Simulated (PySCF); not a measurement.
A molecule has these computed properties:

| Property | Result |
|---|---|
| highest occupied level (HF/def2-TZVPD, PySCF; gas phase, geometry ωB97X-D3(BJ)/def2-TZVP) | -13.55 eV |
| mean static polarisability (PBE/def2-TZVPD, PySCF; gas phase, geometry B3LYP-D3(BJ)/def2-TZVP) | 26.4 bohr³ |
| highest occupied level (PBE/def2-TZVPD, PySCF; gas phase, geometry B3LYP-D3(BJ)/def2-TZVP) | -8.09 eV |
| highest occupied level (PBE/def2-TZVPD, PySCF; gas phase, geometry ωB97X-D3(BJ)/def2-TZVP) | -8.08 eV |
| mean static polarisability (HF/def2-TZVPD, PySCF; gas phase, geometry ωB97X-D3(BJ)/def2-TZVP) | 23.5 bohr³ |
| mean static polarisability (PBE0/def2-TZVPD, PySCF; gas phase, geometry B3LYP-D3(BJ)/def2-TZVP) | 25.3 bohr³ |
| mean static polarisability (PBE/def2-TZVPD, PySCF; gas phase, geometry ωB97X-D3(BJ)/def2-TZVP) | 26.1 bohr³ |
| dipole moment (PBE0/def2-TZVPD, PySCF; gas phase, geometry B3LYP-D3(BJ)/def2-TZVP) | 1.67 D |
| highest occupied level (PBE0/def2-TZVPD, PySCF; gas phase, geometry B3LYP-D3(BJ)/def2-TZVP) | -9.65 eV |

Q: To which candidate do these values belong?
(A) O2Zr (SMILES [O]=[Zr]=[O])
(B) O2S (SMILES O=S=O)
(C) SSn (SMILES [S]=[Sn])
(D) F3S+ (SMILES F[S+](F)F)

A: B, O2S (SMILES O=S=O). The others differ: F3S+ (SMILES F[S+](F)F) has highest occupied level -23.34 eV (HF/def2-TZVPD, PySCF; gas phase, geometry B3LYP-D3(BJ)/def2-TZVP) and mean static polarisability 18.3 bohr³ (HF/def2-TZVPD, PySCF; gas phase, geometry B3LYP-D3(BJ)/def2-TZVP); SSn (SMILES [S]=[Sn]) has mean static polarisability 64.8 bohr³ (HF/def2-TZVPD, PySCF; gas phase, geometry PBE-D3(BJ)/def2-TZVP) and mean static polarisability 64.5 bohr³ (PBE0/def2-TZVPD, PySCF; gas phase, geometry PBE0-D3(BJ)/def2-TZVP); O2Zr (SMILES [O]=[Zr]=[O]) has mean static polarisability 35.9 bohr³ (HF/def2-TZVPD, PySCF; gas phase, geometry B3LYP-D3(BJ)/def2-TZVP) and highest occupied level -10.47 eV (HF/def2-TZVPD, PySCF; gas phase, geometry B3LYP-D3(BJ)/def2-TZVP).
